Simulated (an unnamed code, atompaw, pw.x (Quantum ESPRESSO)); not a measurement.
## Equation-of-state test of one PAW (atompaw) potential (ruthenium)

- Element: Ru
- Generator: atompaw 4.2.0.5
- Type: PAW
- Functional: PBEsol
- Relativity: scalar-relativistic
- Frozen core: [Ar] 3d10
- Valence charge: 16
- Reference configuration: 4s2 4p6 4d7 5s1 5p0
- Partial waves: 4s (bound): rc 1.68 bohr; 5s (bound): rc 1.78 bohr; 4p (bound): rc 1.74 bohr; 5p (bound, empty): rc 2.32 bohr; 4d (bound): rc 2.12 bohr; 4d channel at 0.1 Ry: rc 2.12 bohr
- Local potential: bessel scheme, radius 1.84 bohr
- Core correction: smooth core density matched at 2.28 bohr
- Augmentation charge: sinc compensation charge, radius 2.18 bohr; PAW radius 2.32 bohr; waves and projectors: custom polynom2 7 10 vanderbiltortho

Crystal test: bcc Ru in pw.x 7.5, no spin, 15³ k-points, Fermi–Dirac smearing 0.01 Ry, cutoffs 100/900 Ry. The reference is all-electron LAPW (unnamed code) with the same functional, mesh and smearing; V0 and B0 come from Birch–Murnaghan fits to the pressures at five volumes. Errors are pseudo minus all-electron; Δ is the rms difference of the E(V) curves that follow from these fits, minima aligned, over ±6 % about the mean V0. Mesh and smearing are coarse, so the numbers serve the comparison and aren't converged zero-temperature values; the lattice is a test structure that the element need not adopt.

```json
{"V (Å³/atom)": "13.080", "P all-electron (GPa)": "18.34", "P pseudo (GPa)": "22.71"}
{"V (Å³/atom)": "13.424", "P all-electron (GPa)": "8.71", "P pseudo (GPa)": "12.57"}
{"V (Å³/atom)": "13.768", "P all-electron (GPa)": "0.38", "P pseudo (GPa)": "3.80"}
{"V (Å³/atom)": "14.112", "P all-electron (GPa)": "-6.82", "P pseudo (GPa)": "-3.78"}
{"V (Å³/atom)": "14.456", "P all-electron (GPa)": "-13.03", "P pseudo (GPa)": "-10.33"}
```

All-electron: a0 = 3.021 Å (V0 = 13.79 Å³/atom), B0 = 307.4 GPa.

Pseudopotential: mean pressure error (GPa): +3.48; a0 (Å): 3.032; a0 error (%): +0.36; B0 error (%): -0.0; Δ (meV/atom): 10.1.

Question: At the middle volume, how do free energy and pressure move when the wave cutoff is lowered (ecutrho held at 900 Ry)?

Answer:

```csv
cutoff (Ry),shift of F (meV/atom),shift of P (GPa)
45,+13.2,+0.02
60,+7.1,+0.06
80,+2.3,+0.14
```

The run at the middle volume (120 k-points, 8 iterations) took about 37 s on one core of a shared host (Intel(R) Xeon(R) Platinum 8259CL CPU @ 2.50GHz, 96 threads, 755 GiB, load 48).
